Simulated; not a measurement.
1T (CdI2-type) PdTe2, treated with r²SCAN+rVV10 (PAW).

Numerical settings: plane-wave cutoff 560 eV, 18×18×12 k mesh (along the axes of the cell as run), Fermi–Dirac smearing 0.05 eV, scalar-relativistic PAW data made under PBE.

Properties against volume:

Shape and atoms are relaxed at each volume.

```tsv
V (Å³/atom)	P (GPa)	c (Å)	a (Å)
23.487	2.88	5.045	4.016
23.977	1.32	5.103	4.034
24.466	0.00	5.164	4.051
24.955	-1.09	5.227	4.067
25.445	-1.94	5.296	4.080
```

Note: the bulk modulus comes from volumes at which shape and atoms were relaxed.
